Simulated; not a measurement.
For zinc-blende MgS (metastable phase), PBEsol (PAW) gives:

```
Property                          Result
------------------------------  --------
equilibrium lattice constant a   5.652 Å
bulk modulus B0                 57.7 GPa
```

Task: What does Hartree–Fock (plane waves, PAW) give for the same quantities?

Result: 
- lattice constant a: 5.735 Å (rises by 1.5 %)
- bulk modulus: 59.2 GPa (grows by 2.6 %)

Changes are worked out from the printed values.

Unless a cell is named, each level is at its own relaxed cell (PBEsol 22.57, Hartree–Fock 23.58 Å³/atom).

The program's density-functional and Hartree–Fock values are scalar-relativistic unless marked +SOC, with PAW data made under PBE.
